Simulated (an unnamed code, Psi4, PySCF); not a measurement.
System: propyne, C$_{3}$H$_{4}$, charge 0, multiplicity 1. SMILES: C#CC
Geometry from a B3LYP-D3(BJ)/def2-TZVP (unnamed code) optimisation:
```xyz
7

C     -0.0011    -0.0004     0.2181
C     -0.0068    -0.0029     1.4176
C      0.0060     0.0025    -1.2360
H     -0.0119    -0.0051     2.4795
H      0.0152     1.0232    -1.6237
H      0.8874    -0.5130    -1.6226
H     -0.8790    -0.5002    -1.6311
```
Charge 0, spin multiplicity 1.

M06-2X/6-31G* (5d) beside other levels, property by property. Terms: no spin-orbit coupling; atomisation electronic, to ground-state atoms; frozen cores in correlated levels; UHF or UKS for open shells; no dispersion term unless named; 6-31G* and kin with 6d, 5d where marked; non-relativistic. CBS(X,Y): correlation extrapolated as X^-3; Hartree-Fock from the larger set. [CCSD(T)-MP2]/basis is that difference in the basis named. Ab initio and DFT rows: single points at B3LYP-D3(BJ) geometries (unnamed code), with unscaled harmonic terms from B3LYP/6-31G* at its own minima, enthalpies of formation by atomisation with measured atoms. Anions need diffuse functions, which STO-3G, LANL2DZ, def2-SVP, cc-pVDZ and Pople sets without + lack.

Measured values: Active Thermochemical Tables 1.112 (ions: stationary electron), as tabulated in the package chemicals; they hold spin-orbit and core effects, anharmonicity. Coupled cluster (unnamed code) is a level with limits of its own, used here on species with T1 under 0.025 (0.045 for open shells) and stable references: RI-MP2/CBS(aug-cc-pVTZ,aug-cc-pVQZ)+[CCSD(T)-MP2]/aug-cc-pVTZ.

| property | M06-2X/6-31G* (5d) (PySCF) | HF/STO-3G (unnamed code) | wB97X-D/6-31G* (Psi4) | B3LYP/def2-TZVPD (unnamed code) | to compare with |
|---|---|---|---|---|---|
| atomisation energy (kcal/mol) | 703.2 | 617.6 | 698.8 | 701.7 | 703.0 coupled cluster |
| deprotonation enthalpy (C-H bond) at 298 K, to C#C[CH2-] + H+ (kcal/mol) | 397.1 | 504.8 | 399.4 | 381.2 | 384.1 coupled cluster |
| enthalpy of formation at 298 K (kcal/mol) | 46.5 | 132.1 | 50.9 | 48.0 | 44.4 measured |

As the rows show:
- atomisation energy: M06-2X/6-31G* (5d) lies 0.2 kcal/mol above coupled cluster.
- deprotonation enthalpy (C-H bond) at 298 K, to C#C[CH2-] + H+: M06-2X/6-31G* (5d) lies 13.0 kcal/mol above coupled cluster.
- enthalpy of formation at 298 K: M06-2X/6-31G* (5d) lies 2.1 kcal/mol above the measured value.

The properties are those with a value to compare with, at most eight drawn at random. No case is left out for the size of its miss. Left out are saddle points of the reference geometry, anions that the best level run finds unbound, excited spin states, species near biochemistry, cases with under five habitual levels, runs that failed or whose electronic state is in doubt, and table entries that another table contradicts.
